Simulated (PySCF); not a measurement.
Donors bound to In(Cl)3. Gas-phase values, no solvent. One relaxed conformer stands for each flexible species; it need not be the lowest. Strings in code marks are SMILES.

All values below come from B3LYP-D3(BJ)/def2-TZVP // B3LYP-D3(BJ)/def2-SVP run with PySCF. All candidates: neutral, multiplicity 1. B3LYP has the VWN-RPA correlation part, as in Gaussian. Delta-SCF ions had no search for a lower state. 

The HOMO–LUMO gap comes out as 6.11 eV and the vertical ionisation energy (Delta-SCF) is 10.16 eV. The dipole moment comes out as 9.23 D.

Task: Which member has these values?
A) `CC#N`
B) [In(Cl)3(NH3)]
C) `[Cl][In]([Cl])[Cl]`
D) [In(Cl)3(CH3CN)]

Result: D, [In(Cl)3(CH3CN)]. The others give `CC#N`: 9.63 eV, 12.20 eV, 4.01 D; [In(Cl)3(NH3)]: 6.11 eV, 10.44 eV, 5.89 D; `[Cl][In]([Cl])[Cl]`: 5.58 eV, 11.25 eV, 0.00 D
